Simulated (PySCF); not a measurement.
# r2SCAN/STO-3G run of H3NO (hydroxylamine)

Aim: the vertical singlet–triplet gap of H3NO (hydroxylamine) at r2SCAN/STO-3G, from 2 runs. The job is set up through a Python script.

The results are computed with PySCF 2.14.0.

9 further runs of the same task are left out: 9 set aside as unsound or not needed.

### 1 The structure to begin with

The species is H3NO (5 atoms), meant as a singlet with charge 0. As SMILES, `NO`. The shape is that of a GFN2-xTB optimisation. This is one conformer, not always the lowest.

Bond lengths: N1–O2 1.432 Å, N1–H3 1.020 Å, N1–H4 1.020 Å, O2–H5 0.966 Å. Angles: N1–O2–H5 105.0°, O2–N1–H3 105.6°, O2–N1–H4 105.6°, H3–N1–H4 107.4°.

### 2 The energy at r2SCAN/STO-3G

Input file input.py:

```python
from pyscf import gto, dft

system = gto.M(
    atom='''
N       -0.178910      -0.366440      -0.312920
O        0.371730       0.674250       0.501760
H       -0.161770      -1.206140       0.265260
H       -1.156690      -0.114310      -0.454620
H        1.125640       1.012630       0.000530
''',
    max_memory=1860,
    basis='sto-3g',
    verbose=3,
    spin=0,
)

mf = dft.RKS(system, xc='r2scan')
mf.grids.level = 5
mf.conv_tol = 1e-10
mf.kernel()
if not mf.converged:
    mf = mf.newton().run(mf.mo_coeff, mf.mo_occ)

e_final = mf.e_tot
print('E(%s) = %.9f' % ('R2SCAN', e_final))
```

Started as:

```sh
$ OMP_NUM_THREADS=1 python input.py
```

What it wrote:

```text
converged SCF energy = -129.862431516306
E(R2SCAN) = -129.862431516
```

It took 2.7 s on 1 thread of Arm Neoverse V1, shared host; peak memory 0.18 GiB.

### 3 The triplet

Input file input.xyz:

```xyz
5
H3NO
N     -0.178910    -0.366440    -0.312920
O      0.371730     0.674250     0.501760
H     -0.161770    -1.206140     0.265260
H     -1.156690    -0.114310    -0.454620
H      1.125640     1.012630     0.000530
```

Input file run.py:

```python
from pyscf import gto, dft

molecule = gto.M(
    atom='input.xyz',
    max_memory=1860,
    basis='sto-3g',
    spin=2,
    verbose=4,
)

ks = dft.UKS(molecule)
ks.xc = 'r2scan'
ks.conv_tol = 1e-10
ks.grids.level = 5
ks.kernel()
if not ks.converged:
    ks = ks.newton().run(ks.mo_coeff, ks.mo_occ)

energy = ks.e_tot
print('E(%s) = %.9f' % ('R2SCAN', energy))
```

Started as:

```sh
$ OMP_NUM_THREADS=1 python run.py
```

What it wrote:

```text
PySCF version 2.14.0

[INPUT] num. atoms = 5
[INPUT] num. electrons = 18
[INPUT] charge = 0
[INPUT] spin (= nelec alpha-beta = 2S) = 2
[INPUT] symmetry False subgroup None
[INPUT] Mole.unit = angstrom
[INPUT] Symbol           X                Y                Z      unit          X                Y                Z       unit  Magmom
[INPUT]  1 N     -0.178910000000  -0.366440000000  -0.312920000000 AA   -0.338090900946  -0.692471241086  -0.591333098899 Bohr   0.0
[INPUT]  2 O      0.371730000000   0.674250000000   0.501760000000 AA    0.702467892285   1.274147839488   0.948188980262 Bohr   0.0
[INPUT]  3 H     -0.161770000000  -1.206140000000   0.265260000000 AA   -0.305700995171  -2.279274267883   0.501268751802 Bohr   0.0
[INPUT]  4 H     -1.156690000000  -0.114310000000  -0.454620000000 AA   -2.185827311023  -0.216014593299  -0.859107290750 Bohr   0.0
[INPUT]  5 H      1.125640000000   1.012630000000   0.000530000000 AA    2.127151314855   1.913593365518   0.001001554846 Bohr   0.0

nuclear repulsion = 39.3019440603771
number of shells = 9
number of NR pGTOs = 39
number of NR cGTOs = 13
basis = sto-3g
ecp = {}

******** <class 'pyscf.dft.uks.UKS'> ********
method = UKS
initial guess = minao
damping factor = 0
level_shift factor = 0
DIIS = <class 'pyscf.scf.diis.CDIIS'>
diis_start_cycle = 1
diis_space = 8
diis_damp = 0
SCF conv_tol = 1e-10
SCF conv_tol_grad = None
SCF max_cycles = 50
direct_scf = True
direct_scf_tol = 1e-13
number electrons alpha = 10  beta = 8
XC library pyscf.dft.libxc version 7.0.0
    S. Lehtola, C. Steigemann, M. J.T. Oliveira, and M. A.L. Marques.,  SoftwareX 7, 1–5 (2018)
XC functionals = r2scan
[... 19 lines left out ...]
[... the frontier-level lines of each cycle are left out ...]
[... 5 lines left out ...]
[... 5 lines left out ...]
[... 5 lines left out ...]
[... 5 lines left out ...]
[... 5 lines left out ...]
[... 5 lines left out ...]
[... 5 lines left out ...]
[... 5 lines left out ...]
[... 5 lines left out ...]
[... 5 lines left out ...]

cycle= 11 E= -129.566356176767  delta_E= -0.00167  |g|= 0.0376  |ddm|= 0.0657


cycle= 12 E= -129.566508086122  delta_E= -0.000152  |g|= 0.0347  |ddm|= 0.00619


cycle= 13 E= -129.567488524047  delta_E= -0.00098  |g|= 0.012  |ddm|= 0.0687


cycle= 14 E= -129.567616952565  delta_E= -0.000128  |g|= 0.00205  |ddm|= 0.0296


cycle= 15 E= -129.567620818976  delta_E= -3.87e-06  |g|= 0.000106  |ddm|= 0.00569


cycle= 16 E= -129.567620787158  delta_E= 3.18e-08  |g|= 0.000213  |ddm|= 0.00039


cycle= 17 E= -129.567620829322  delta_E= -4.22e-08  |g|= 4.03e-06  |ddm|= 0.000655


cycle= 18 E= -129.567620829334  delta_E= -1.21e-11  |g|= 2.32e-06  |ddm|= 1.19e-05


Extra cycle  E= -129.567620828632  delta_E= 7.03e-10  |g|= 2.7e-05  |ddm|= 9.67e-05
converged SCF energy = -129.567620828632  <S^2> = 2.0029463  2S+1 = 3.0019636
E(R2SCAN) = -129.567620829
```

It took 7.8 s on 1 thread of Arm Neoverse V1, shared host; peak memory 0.19 GiB.

### 4 Summary of results

At r2SCAN/STO-3G:

| quantity | value |
| --- | --- |
| singlet: total energy | -129.86243 Eh |
| singlet: dipole moment | 0.37 D |
| singlet: HOMO energy | -2.49 eV |
| singlet: LUMO energy | 6.68 eV |
| singlet: HOMO–LUMO gap | 9.17 eV |
| triplet: total energy | -129.56762 Eh |
| triplet: dipole moment | 0.39 D |
| triplet: ⟨S²⟩ | 2.003 |
| vertical energy of the triplet above the singlet | 8.022 eV |

In words: At this shape the triplet lies 8.02 eV (185 kcal/mol) above the singlet. In a minimal basis such a difference can be off by several eV, whatever the method.
